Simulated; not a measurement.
# AlCCl+ (doublet): from Hartree-Fock to the top rungs, def2-TZVPP

The task here is to estimate one member of a computed series from the others.

Computed with an electronic-structure code, Gaussian basis. Level: def2-TZVPP, core rule «outside noble gas», up to 11 orbitals frozen.

Plan: UHF; ROHF; CCSD(T) on UHF.

4 further runs of the same task are left out: 4 set aside as unsound or not needed.

## The geometry

The geometry is a PBE0/def2-TZVP stationary point (not a proven minimum) of the parent state, kept for this charge and spin.

3 atoms, charge 1, spin multiplicity 2.

Atoms are counted from 1 here; the program's logs count them from 0.

Bond lengths: C1–Al2 1.931 Å, Al2–Cl3 2.088 Å. Angles: C1–Al2–Cl3 180.0°.

Coordinates:

```
atom    x (Å)    y (Å)     z (Å)
  C1  0.00000  0.00000  -1.98330
 Al2  0.00000  0.00000  -0.05250
 Cl3  0.00000  0.00000   2.03580
```

The first run:

in.yaml

```yaml
crystal:
  periodic: [false, false, false]
  atoms:
    - {symbol: C, position_ang: [0.000000, 0.000000, -1.983300]}
    - {symbol: Al, position_ang: [0.000000, 0.000000, -0.052500]}
    - {symbol: Cl, position_ang: [0.000000, 0.000000, 2.035800]}
basis:
  gaussian: {orbitals: def2-TZVPP}
total_charge: 1
magnetization: {spin_polarized: true, initial_magnetization: 1}
hamiltonian: {xc: hf}
output: {orbitals: {seedname: orbitals}}
```

Launch:

```sh
> dft run in.yaml --threads 1 --pin off --events-out ev --progress --plain --max-ram 2393MiB
```

Among the steps run: UHF; ROHF; CCSD(T) on UHF.

One of the session's tables, all rows but one given; the rest of the session is left out.

```
  method  from UCCSD(T) (kJ/mol)
    ROHF                       ?
     UHF                  +950.3
    UMP2                  +159.5
   UCCSD                   +45.8
UCCSD(T)                       0
```

Estimate the missing values for ROHF.

As computed: from UCCSD(T) (kJ/mol): +1016.6. In the column «from UCCSD(T) (kJ/mol)» it is the highest.

The program flags UCCSD(T) as in doubt (see the logs), so the zero of the table is itself unsure.

Limits of these values: The determinant is far from a pure spin state, so its energy mixes those of several spin states (harmless only where they are near-degenerate, as at dissociation). The program flags UCCSD(T) as in doubt, so the zero of the table is itself unsure. Warnings: spin contamination. Warnings in the runs' records: other amplitudes.

Run times: 3 timed runs behind this (inputs of 3 atoms) needed 5.5 s to 2.6 min of wall time each, on one thread of Intel Xeon Platinum 8259CL. Among them: CCSD(T)/def2-TZVPP, 2.6 min. The hosts were shared, and the program was a development build.
